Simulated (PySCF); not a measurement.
A mixed set of molecules. Method: TDDFT wB97X-D/def2-SVPD, vertical, gas phase, core orbitals frozen in the response (PySCF). Geometries: GFN2-xTB; one conformer of each isolated species. Triplets are in the Tamm–Dancoff approximation. 'Strongest' means the level of largest summed f among the lowest 8 singlets; it needn't be the same kind of state in each.

Question: Rank by computed LUMO energy, lowest first.
A. `C=CC(=C)F`
B. `FCC1=CC1`
C. `FC=C1CC1`
D. `F[C@H]1C=CC1`

Answer: A (0.63 eV), D (1.66 eV), B (1.89 eV), C (2.07 eV).

```tsv
SMILES	LUMO (eV)	strongest (eV)	α (au)	first f ≥ 0.01 (nm)	S1 (eV)	gap (eV)	S1 mainly
C=CC(=C)F	0.63	5.95	54.2	209	5.95	9.49	H→L (98%)
F[C@H]1C=CC1	1.66	7.10	45.0	175	7.10	11.33	H→L (89%)
FCC1=CC1	1.89	6.52	46.7	190	6.52	10.97	H→L (95%)
FC=C1CC1	2.07	7.39	48.2	171	7.27	11.30	H→L+1 (70%)
```

H and L stand for HOMO and LUMO.

- `C=CC(=C)F`: Löwdin shares by element: HOMO carbon 86%; LUMO carbon 82% (atoms not listed hold the other 18%).
- `F[C@H]1C=CC1`: Löwdin shares by element: HOMO carbon 83% (atoms not listed hold the other 17%); LUMO carbon 74% or more, hydrogen 7% or more (atoms not listed hold the other 19%).
- `FCC1=CC1`: Löwdin shares by element: HOMO carbon 75% or more, hydrogen 7% or more (atoms not listed hold the other 18%); LUMO carbon 76% or more, hydrogen 8% or more (atoms not listed hold the other 15%).
- `FC=C1CC1`: Löwdin shares by element: HOMO carbon 72% or more, fluorine 16%; LUMO carbon 61% or more, fluorine 8% (atoms not listed hold the other 31%).

Timing: 4 timed runs behind this (TDDFT wB97X-D/def2-SVPD; inputs of 10 atoms) needed 10 to 28 s of wall time each, on one thread of Arm Neoverse N1 (where recorded). Some hosts were shared with other jobs, which can slow a run.
